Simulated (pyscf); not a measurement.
Single points on ωB97X-D3(BJ)/def2-SVP structures (PySCF, gas phase).

### Question
PBE/def2-TZVP puts the barrier of HN=Nb(Cl)(Cl)–Cl + water (H₂O) → HN=Nb(OH)(Cl)–Cl + hydrogen chloride (HCl) (four-centre exchange; singlet surface; Cl–Nb, H–O broken, Nb–O, Cl–H formed) at 26.8 kJ/mol and the reaction energy at +15.6 kJ/mol, from the separated reactants. What do r²SCAN/def2-TZVP, M06-2X/def2-TZVP, ωB97M-D3(BJ)/def2-TZVP give on the same structures?

### Answer
r²SCAN: ΔE‡ = 22.1 kJ/mol, ΔE = +15.8 kJ/mol; M06-2X: ΔE‡ = 27.5 kJ/mol, ΔE = +19.3 kJ/mol; ωB97M-D3(BJ): ΔE‡ = 32.4 kJ/mol, ΔE = +12.7 kJ/mol. PBE's barrier lies among them. Its reaction energy lies among theirs. Here PBE stays close to the other levels. On the reactant side the descent ends in an adduct with a Nb–O contact (not fully relaxed), 6.3 kJ/mol under the separated species and 36.4 kJ/mol under the saddle at ωB97X-D3(BJ)/def2-TZVP. On the product side the descent ends in a complex, 24.7 kJ/mol under the separated species and 30.3 kJ/mol under the saddle at ωB97X-D3(BJ)/def2-TZVP. What is counted as formed (Nb–O) is already present as a longer contact in the reactant adduct; forming that adduct is a step of its own. HN=Nb(OH)(Cl)–Cl lies 60.8 kJ/mol over its isomer H₂N–Nb(=O)(Cl)–Cl (electronic energy, ωB97M-D3(BJ)/def2-TZVP). One saddle was located; it need not be the lowest between these sides. Elements past Kr carry the def2 core potentials, without spin-orbit coupling.
